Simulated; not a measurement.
# The pair N₂···CH₃Cl: a pair, distance and slip

A grid of calculations on the pair N₂···CH₃Cl, to see where the energy is lowest and how it rises around there.

Computed with an electronic-structure code. Level: RKS CAM-B3LYP-D4/def2-SVPD.

## 1. Where the work starts

7 atoms, charge 0, spin multiplicity 1.

Atoms are counted from 1 here; the program's logs count them from 0.

Bond lengths: N1–N2 1.111 Å, C3–Cl4 1.798 Å, C3–H5 1.103 Å, C3–H6 1.103 Å, C3–H7 1.103 Å. Angles: Cl4–C3–H5 108.3°, Cl4–C3–H6 108.5°, Cl4–C3–H7 108.5°, H5–C3–H6 110.6°, H5–C3–H7 110.6°, H6–C3–H7 110.3°.

Coordinates:

```
N     0.46854   -0.14400   -2.29598
N     0.05159    0.23507   -3.25347
C    -0.01081   -0.12419    1.16146
Cl   -1.12472    1.14432    0.54344
H     0.75611   -0.31594    0.39258
H    -0.59690   -1.03736    1.36055
H     0.45610    0.24200    2.09152
```

This geometry comes from a loose relaxation at PBE in a small basis, which is not shown.

## 2. Relaxing the molecule

File input.yaml:

```yaml
crystal:
  periodic: [false, false, false]
  atoms:
    - { symbol: "N", position_ang: [0.468539, -0.144, -2.295977] }
    - { symbol: "N", position_ang: [0.051594, 0.235073, -3.253475] }
    - { symbol: C, position_ang: [-0.010813, -0.124192, 1.161461] }
    - { symbol: Cl, position_ang: [-1.124724, 1.144323, 0.543439] }
    - { symbol: H, position_ang: [0.756108, -0.315945, 0.392577] }
    - { symbol: H, position_ang: [-0.596901, -1.037358, 1.360554] }
    - { symbol: H, position_ang: [0.456097, 0.242, 2.091522] }
basis:
  gaussian: { orbitals: def2-SVPD }
hamiltonian:
  xc: { name: CAM-B3LYP }
  dispersion: d4
output:
  forces: true
relax:
  f_tol: 0.003
  max_steps: 120
```

The run is started by

```
dft run input.yaml --threads 1 --pin off --max-ram 2560MiB --backend cpu --events-out ev --progress --plain --runs-dir out
```

The program printed:

```text
Warning: RAYON_NUM_THREADS=1 ignored (pool sized by the plan → 1); use --threads N
The last accepted step is kept in <dir> (removed where the run ends without a failure and the disk answers)
Engine: dft, aarch64-unknown-linux-gnu
Functional definition: CAM-B3LYP
  parameter alpha = 0.19
  parameter beta = 0.46
  parameter omega = 0.33/bohr
  parameter ac = 0.81
  exchange = (1 - alpha - beta)*b88_x + beta*b88_x_sr(omega) + alpha*exact_x + beta*exact_x_lr(omega)
  correlation = (1 - ac)*vwn5_c + ac*lyp_c
987 factors; their error is unknown
400 factors; integrals over basis functions are off by at most 1.1e-6 eV
mean field evaluation 1: about -16579.3703 eV, gradient 2.3e1 eV
mean field evaluation 2: about -16579.9603 eV, gradient 1.7e1 eV
mean field evaluation 4: about -16580.6746 eV, gradient 5.1e-1 eV
mean field evaluation 8: about -16580.6739 eV, gradient 1.5e-2 eV
mean field evaluation 16: about -16580.7179 eV, gradient 2.2e-5 eV
mean field -16580.71785297 eV, -609.3301422826 hartree, gradient 2.2e-5 eV, S^2 0.000000; 0 other end points of the search recorded, 0 dependent functions left out
the calculation of the forces begins
reference -16580.71798209 eV, -609.3301470276 hartree; 20, 20 occupied and 91, 91 virtual orbitals, 987 factors
relax step   1: F+E_penalty+E_count = -16580.79348627 eV  Δ(F+E_penalty+E_count) = +0.000e0 eV  max|allowed force component| = 2.134e0 eV/Å  Δτ_max = 0.0000 Å  (27 SCF iters, accepted)
these checks for a lower state are left out or cut short: starts, cluster_reference, orbital_swaps, neighbouring_geometries, increment
987 factors; their error is unknown
400 factors; integrals over basis functions are off by at most 1.1e-6 eV
mean field -16580.74043507 eV, -609.3309721594 hartree, gradient 1.9e-5 eV, S^2 0.000000; 0 other end points of the search recorded, 0 dependent functions left out
the calculation of the forces begins
reference -16580.74056368 eV, -609.3309768856 hartree; 20, 20 occupied and 91, 91 virtual orbitals, 987 factors
relax step   2: F+E_penalty+E_count = -16580.81763087 eV  Δ(F+E_penalty+E_count) = -2.414e-2 eV  max|allowed force component| = 5.006e-1 eV/Å  Δτ_max = 0.0582 Å  (31 SCF iters, accepted)
these checks for a lower state are left out or cut short: starts, cluster_reference, orbital_swaps, neighbouring_geometries, increment
987 factors; their error is unknown
400 factors; integrals over basis functions are off by at most 1.1e-6 eV
mean field -16580.74363801 eV, -609.3310898653 hartree, gradient 1.7e-5 eV, S^2 0.000000; 0 other end points of the search recorded, 0 dependent functions left out
the calculation of the forces begins
reference -16580.74376701 eV, -609.3310946060 hartree; 20, 20 occupied and 91, 91 virtual orbitals, 987 factors
relax step   3: F+E_penalty+E_count = -16580.81922234 eV  Δ(F+E_penalty+E_count) = -1.591e-3 eV  max|allowed force component| = 4.137e-2 eV/Å  Δτ_max = 0.0518 Å  (32 SCF iters, accepted)
these checks for a lower state are left out or cut short: starts, cluster_reference, orbital_swaps, neighbouring_geometries, increment
987 factors; their error is unknown
400 factors; integrals over basis functions are off by at most 1.2e-6 eV
mean field evaluation 32: about -16580.6991 eV, gradient 4.3e-2 eV
mean field -16580.74263814 eV, -609.3310531206 hartree, gradient 2.1e-5 eV, S^2 0.000000; 0 other end points of the search recorded, 0 dependent functions left out
the calculation of the forces begins
reference -16580.74276683 eV, -609.3310578499 hartree; 20, 20 occupied and 91, 91 virtual orbitals, 987 factors
relax step   4: F+E_penalty+E_count = -16580.81923266 eV  Δ(F+E_penalty+E_count) = -1.032e-5 eV  max|allowed force component| = 2.589e-1 eV/Å  Δτ_max = 0.0478 Å  (30 SCF iters, accepted)
these checks for a lower state are left out or cut short: starts, cluster_reference, orbital_swaps, neighbouring_geometries, increment
987 factors; their error is unknown
400 factors; integrals over basis functions are off by at most 1.1e-6 eV
mean field -16580.74330232 eV, -609.3310775287 hartree, gradient 1.8e-5 eV, S^2 0.000000; 0 other end points of the search recorded, 0 dependent functions left out
the calculation of the forces begins
reference -16580.74343105 eV, -609.3310822597 hartree; 20, 20 occupied and 91, 91 virtual orbitals, 987 factors
relax step   5: F+E_penalty+E_count = -16580.81968471 eV  Δ(F+E_penalty+E_count) = -4.521e-4 eV  max|allowed force component| = 1.430e-2 eV/Å  Δτ_max = 0.0214 Å  (31 SCF iters, accepted)
these checks for a lower state are left out or cut short: starts, cluster_reference, orbital_swaps, neighbouring_geometries, increment
987 factors; their error is unknown
400 factors; integrals over basis functions are off by at most 1.1e-6 eV
mean field -16580.74339524 eV, -609.3310809434 hartree, gradient 1.7e-5 eV, S^2 0.000000; 0 other end points of the search recorded, 0 dependent functions left out
the calculation of the forces begins
reference -16580.74352394 eV, -609.3310856730 hartree; 20, 20 occupied and 91, 91 virtual orbitals, 987 factors
relax step   6: F+E_penalty+E_count = -16580.81975648 eV  Δ(F+E_penalty+E_count) = -7.177e-5 eV  max|allowed force component| = 1.320e-2 eV/Å  Δτ_max = 0.0155 Å  (31 SCF iters, accepted)
these checks for a lower state are left out or cut short: starts, cluster_reference, orbital_swaps, neighbouring_geometries, increment
987 factors; their error is unknown
400 factors; integrals over basis functions are off by at most 1.1e-6 eV
mean field -16580.74360850 eV, -609.3310887808 hartree, gradient 1.7e-5 eV, S^2 0.000000; 0 other end points of the search recorded, 0 dependent functions left out
the calculation of the forces begins
reference -16580.74373717 eV, -609.3310935092 hartree; 20, 20 occupied and 91, 91 virtual orbitals, 987 factors
relax step   7: F+E_penalty+E_count = -16580.81987399 eV  Δ(F+E_penalty+E_count) = -1.175e-4 eV  max|allowed force component| = 2.002e-2 eV/Å  Δτ_max = 0.0345 Å  (30 SCF iters, accepted)
these checks for a lower state are left out or cut short: starts, cluster_reference, orbital_swaps, neighbouring_geometries, increment
987 factors; their error is unknown
400 factors; integrals over basis functions are off by at most 1.1e-6 eV
mean field evaluation 64: about -16580.7437 eV, gradient 1.7e-5 eV
mean field -16580.74372801 eV, -609.3310931725 hartree, gradient 1.7e-5 eV, S^2 0.000000; 0 other end points of the search recorded, 0 dependent functions left out
the calculation of the forces begins
reference -16580.74385665 eV, -609.3310978999 hartree; 20, 20 occupied and 91, 91 virtual orbitals, 987 factors
relax step   8: F+E_penalty+E_count = -16580.81994008 eV  Δ(F+E_penalty+E_count) = -6.609e-5 eV  max|allowed force component| = 3.100e-2 eV/Å  Δτ_max = 0.0276 Å  (31 SCF iters, accepted)
these checks for a lower state are left out or cut short: starts, cluster_reference, orbital_swaps, neighbouring_geometries, increment
987 factors; their error is unknown
400 factors; integrals over basis functions are off by at most 1.1e-6 eV
mean field -16580.74378785 eV, -609.3310953718 hartree, gradient 1.7e-5 eV, S^2 0.000000; 0 other end points of the search recorded, 0 dependent functions left out
the calculation of the forces begins
reference -16580.74391647 eV, -609.3311000985 hartree; 20, 20 occupied and 91, 91 virtual orbitals, 987 factors
relax step   9: F+E_penalty+E_count = -16580.82000551 eV  Δ(F+E_penalty+E_count) = -6.543e-5 eV  max|allowed force component| = 2.381e-2 eV/Å  Δτ_max = 0.0092 Å  (31 SCF iters, accepted)
these checks for a lower state are left out or cut short: starts, cluster_reference, orbital_swaps, neighbouring_geometries, increment
987 factors; their error is unknown
400 factors; integrals over basis functions are off by at most 1.1e-6 eV
mean field -16580.74394746 eV, -609.3311012371 hartree, gradient 1.6e-5 eV, S^2 0.000000; 0 other end points of the search recorded, 0 dependent functions left out
the calculation of the forces begins
reference -16580.74407604 eV, -609.3311059626 hartree; 20, 20 occupied and 91, 91 virtual orbitals, 987 factors
relax step  10: F+E_penalty+E_count = -16580.82009611 eV  Δ(F+E_penalty+E_count) = -9.060e-5 eV  max|allowed force component| = 4.820e-2 eV/Å  Δτ_max = 0.0269 Å  (31 SCF iters, accepted)
these checks for a lower state are left out or cut short: starts, cluster_reference, orbital_swaps, neighbouring_geometries, increment
987 factors; their error is unknown
400 factors; integrals over basis functions are off by at most 1.1e-6 eV
mean field -16580.74383159 eV, -609.3310969792 hartree, gradient 1.7e-5 eV, S^2 0.000000; 0 other end points of the search recorded, 0 dependent functions left out
the calculation of the forces begins
reference -16580.74396014 eV, -609.3311017033 hartree; 20, 20 occupied and 91, 91 virtual orbitals, 987 factors
relax step  11: F+E_penalty+E_count = -16580.82013472 eV  Δ(F+E_penalty+E_count) = -3.861e-5 eV  max|allowed force component| = 6.286e-2 eV/Å  Δτ_max = 0.0300 Å  (31 SCF iters, accepted)
these checks for a lower state are left out or cut short: starts, cluster_reference, orbital_swaps, neighbouring_geometries, increment
987 factors; their error is unknown
400 factors; integrals over basis functions are off by at most 1.1e-6 eV
mean field -16580.74408581 eV, -609.3311063215 hartree, gradient 1.7e-5 eV, S^2 0.000000; 0 other end points of the search recorded, 0 dependent functions left out
the calculation of the forces begins
reference -16580.74421442 eV, -609.3311110478 hartree; 20, 20 occupied and 91, 91 virtual orbitals, 987 factors
relax step  12: F+E_penalty+E_count = -16580.82015686 eV  Δ(F+E_penalty+E_count) = -2.214e-5 eV  max|allowed force component| = 5.434e-2 eV/Å  Δτ_max = 0.0148 Å  (30 SCF iters, accepted)
these checks for a lower state are left out or cut short: starts, cluster_reference, orbital_swaps, neighbouring_geometries, increment
987 factors; their error is unknown
400 factors; integrals over basis functions are off by at most 1.1e-6 eV
mean field evaluation 96: about -16580.7440 eV, gradient 1.7e-1 eV
mean field -16580.74401567 eV, -609.3311037438 hartree, gradient 1.7e-5 eV, S^2 0.000000; 0 other end points of the search recorded, 0 dependent functions left out
the calculation of the forces begins
reference -16580.74414424 eV, -609.3311084687 hartree; 20, 20 occupied and 91, 91 virtual orbitals, 987 factors
relax step  13: F+E_penalty+E_count = -16580.82019428 eV  Δ(F+E_penalty+E_count) = -3.742e-5 eV  max|allowed force component| = 3.388e-2 eV/Å  Δτ_max = 0.0065 Å  (31 SCF iters, accepted)
these checks for a lower state are left out or cut short: starts, cluster_reference, orbital_swaps, neighbouring_geometries, increment
987 factors; their error is unknown
400 factors; integrals over basis functions are off by at most 1.1e-6 eV
mean field -16580.74403863 eV, -609.3311045876 hartree, gradient 1.7e-5 eV, S^2 0.000000; 0 other end points of the search recorded, 0 dependent functions left out
the calculation of the forces begins
reference -16580.74416722 eV, -609.3311093133 hartree; 20, 20 occupied and 91, 91 virtual orbitals, 987 factors
relax step  14: F+E_penalty+E_count = -16580.82022203 eV  Δ(F+E_penalty+E_count) = -2.775e-5 eV  max|allowed force component| = 9.946e-3 eV/Å  Δτ_max = 0.0194 Å  (31 SCF iters, accepted)
these checks for a lower state are left out or cut short: starts, cluster_reference, orbital_swaps, neighbouring_geometries, increment
987 factors; their error is unknown
400 factors; integrals over basis functions are off by at most 1.1e-6 eV
mean field -16580.74403043 eV, -609.3311042862 hartree, gradient 1.7e-5 eV, S^2 0.000000; 0 other end points of the search recorded, 0 dependent functions left out
the calculation of the forces begins
reference -16580.74415904 eV, -609.3311090128 hartree; 20, 20 occupied and 91, 91 virtual orbitals, 987 factors
relax step  15: F+E_penalty+E_count = -16580.82022773 eV  Δ(F+E_penalty+E_count) = -5.701e-6 eV  max|allowed force component| = 1.475e-2 eV/Å  Δτ_max = 0.0299 Å  (30 SCF iters, accepted)
these checks for a lower state are left out or cut short: starts, cluster_reference, orbital_swaps, neighbouring_geometries, increment
987 factors; their error is unknown
400 factors; integrals over basis functions are off by at most 1.1e-6 eV
mean field -16580.74407109 eV, -609.3311057805 hartree, gradient 1.7e-5 eV, S^2 0.000000; 0 other end points of the search recorded, 0 dependent functions left out
the calculation of the forces begins
reference -16580.74419971 eV, -609.3311105074 hartree; 20, 20 occupied and 91, 91 virtual orbitals, 987 factors
relax step  16: F+E_penalty+E_count = -16580.82024310 eV  Δ(F+E_penalty+E_count) = -1.537e-5 eV  max|allowed force component| = 1.086e-2 eV/Å  Δτ_max = 0.0029 Å  (32 SCF iters, accepted)
these checks for a lower state are left out or cut short: starts, cluster_reference, orbital_swaps, neighbouring_geometries, increment
987 factors; their error is unknown
400 factors; integrals over basis functions are off by at most 1.1e-6 eV
mean field -16580.74407194 eV, -609.3311058117 hartree, gradient 2.4e-5 eV, S^2 0.000000; 0 other end points of the search recorded, 0 dependent functions left out
the calculation of the forces begins
reference -16580.74420056 eV, -609.3311105385 hartree; 20, 20 occupied and 91, 91 virtual orbitals, 987 factors
relax step  17: F+E_penalty+E_count = -16580.82024600 eV  Δ(F+E_penalty+E_count) = -2.903e-6 eV  max|allowed force component| = 4.279e-4 eV/Å  Δτ_max = 0.0016 Å  (25 SCF iters, accepted)
these checks for a lower state are left out or cut short: starts, cluster_reference, orbital_swaps, neighbouring_geometries, increment
987 factors; their error is unknown
400 factors; integrals over basis functions are off by at most 1.1e-6 eV
mean field evaluation 128: about -16580.6982 eV, gradient 7.4e-1 eV
mean field -16580.74409117 eV, -609.3311065186 hartree, gradient 1.7e-5 eV, S^2 0.000000; 0 other end points of the search recorded, 0 dependent functions left out
the calculation of the forces begins
reference -16580.74421981 eV, -609.3311112460 hartree; 20, 20 occupied and 91, 91 virtual orbitals, 987 factors
relax step  18: F+E_penalty+E_count = -16580.82025073 eV  Δ(F+E_penalty+E_count) = -4.729e-6 eV  max|allowed force component| = 8.129e-4 eV/Å  Δτ_max = 0.0111 Å  (32 SCF iters, accepted)
these checks for a lower state are left out or cut short: starts, cluster_reference, orbital_swaps, neighbouring_geometries, increment
987 factors; their error is unknown
400 factors; integrals over basis functions are off by at most 1.1e-6 eV
mean field -16580.74401871 eV, -609.3311038556 hartree, gradient 1.7e-5 eV, S^2 0.000000; 0 other end points of the search recorded, 0 dependent functions left out
the calculation of the forces begins
reference -16580.74414736 eV, -609.3311085836 hartree; 20, 20 occupied and 91, 91 virtual orbitals, 987 factors
relax step  19: F+E_penalty+E_count = -16580.82024238 eV  Δ(F+E_penalty+E_count) = +8.351e-6 eV  max|allowed force component| = 1.346e-2 eV/Å  Δτ_max = 0.0303 Å  (30 SCF iters, rejected (line search))
these checks for a lower state are left out or cut short: starts, cluster_reference, orbital_swaps, neighbouring_geometries, increment
987 factors; their error is unknown
400 factors; integrals over basis functions are off by at most 1.1e-6 eV
mean field -16580.74408489 eV, -609.3311062875 hartree, gradient 1.7e-5 eV, S^2 0.000000; 0 other end points of the search recorded, 0 dependent functions left out
the calculation of the forces begins
reference -16580.74421353 eV, -609.3311110153 hartree; 20, 20 occupied and 91, 91 virtual orbitals, 987 factors
relax step  20: F+E_penalty+E_count = -16580.82025433 eV  Δ(F+E_penalty+E_count) = -3.601e-6 eV  max|allowed force component| = 2.445e-3 eV/Å  Δτ_max = 0.0148 Å  (30 SCF iters, accepted)
these checks for a lower state are left out or cut short: starts, cluster_reference, orbital_swaps, neighbouring_geometries, increment
987 factors; their error is unknown
400 factors; integrals over basis functions are off by at most 1.1e-6 eV
mean field -16580.74407397 eV, -609.3311058863 hartree, gradient 1.4e-5 eV, S^2 0.000000; 0 other end points of the search recorded, 0 dependent functions left out
the calculation of the forces begins
reference -16580.74420262 eV, -609.3311106141 hartree; 20, 20 occupied and 91, 91 virtual orbitals, 987 factors
relax step  21: F+E_penalty+E_count = -16580.82025501 eV  Δ(F+E_penalty+E_count) = -6.751e-7 eV  max|allowed force component| = 3.376e-3 eV/Å  Δτ_max = 0.0039 Å  (25 SCF iters, accepted)
these checks for a lower state are left out or cut short: starts, cluster_reference, orbital_swaps, neighbouring_geometries, increment
987 factors; their error is unknown
400 factors; integrals over basis functions are off by at most 1.1e-6 eV
mean field evaluation 160: about -16580.7441 eV, gradient 1.7e-5 eV
mean field -16580.74408715 eV, -609.3311063709 hartree, gradient 1.7e-5 eV, S^2 0.000000; 0 other end points of the search recorded, 0 dependent functions left out
the calculation of the forces begins
reference -16580.74421581 eV, -609.3311110988 hartree; 20, 20 occupied and 91, 91 virtual orbitals, 987 factors
relax step  22: F+E_penalty+E_count = -16580.82025557 eV  Δ(F+E_penalty+E_count) = -5.582e-7 eV  max|allowed force component| = 1.829e-3 eV/Å  Δτ_max = 0.0049 Å  (32 SCF iters, accepted)
987 factors; their error is unknown
400 factors; integrals over basis functions are off by at most 1.1e-6 eV
mean field -16580.74408715 eV, -609.3311063709 hartree, gradient 1.7e-5 eV, S^2 0.000000; 1 other end points of the search recorded, 0 dependent functions left out
the calculation of the forces begins
reference -16580.74421581 eV, -609.3311110988 hartree; 20, 20 occupied and 91, 91 virtual orbitals, 987 factors
Total energy: -16580.82038422 eV, -609.3339102364 hartree
Atom 0 at     0.507033    -0.092754    -2.278047 Å, force    -0.000655     0.000925    -0.001736 eV/Å
Atom 1 at     0.177554     0.359418    -3.219537 Å, force     0.000641    -0.000907     0.001829 eV/Å
Atom 2 at    -0.037212    -0.152580     1.152676 Å, force     0.000316    -0.000376     0.000381 eV/Å
Atom 3 at    -1.223001     1.027374     0.521046 Å, force    -0.000014    -0.000009     0.000059 eV/Å
Atom 4 at     0.542571    -0.539773     0.310439 Å, force    -0.000313     0.000145     0.000733 eV/Å
Atom 5 at    -0.582675    -0.961289     1.647879 Å, force     0.000599     0.000779    -0.000526 eV/Å
Atom 6 at     0.615631     0.359506     1.865645 Å, force    -0.000574    -0.000557    -0.000740 eV/Å
Dipole moment:     0.274684    -0.270790     0.130451 e Å
```

Wall time 99 s (1 thread of Arm Neoverse V2, shared host); peak memory 0.24 GiB.

Along the way:

```
step  energy from step 1 (eV)  largest force component (eV/Å)
   1                   0.0000                          2.1341
   2                  -0.0241                          0.5006
   3                  -0.0257                          0.0414
   4                  -0.0257                          0.2589
   5                  -0.0262                          0.0143
   6                  -0.0263                          0.0132
   7                  -0.0264                          0.0200
   8                  -0.0265                          0.0310
   9                  -0.0265                          0.0238
  10                  -0.0266                          0.0482
  11                  -0.0266                          0.0629
  12                  -0.0267                          0.0543
  13                  -0.0267                          0.0339
  14                  -0.0267                          0.0099
  15                  -0.0267                          0.0148
  16                  -0.0268                          0.0109
  17                  -0.0268                          0.0004
  18                  -0.0268                          0.0008
  19                  -0.0268                          0.0135
  20                  -0.0268                          0.0024
  21                  -0.0268                          0.0034
  22                  -0.0268                          0.0018
```

Close pairs (by a distance rule), those that changed most:

```
  bond  before (Å)  after (Å)  change (Å)
 N1–N2       1.111      1.095      -0.016
C3–Cl4       1.798      1.788      -0.010
 C3–H5       1.103      1.093      -0.009
 C3–H7       1.103      1.094      -0.009
 C3–H6       1.103      1.094      -0.009
```

[end of part 1 of 2]
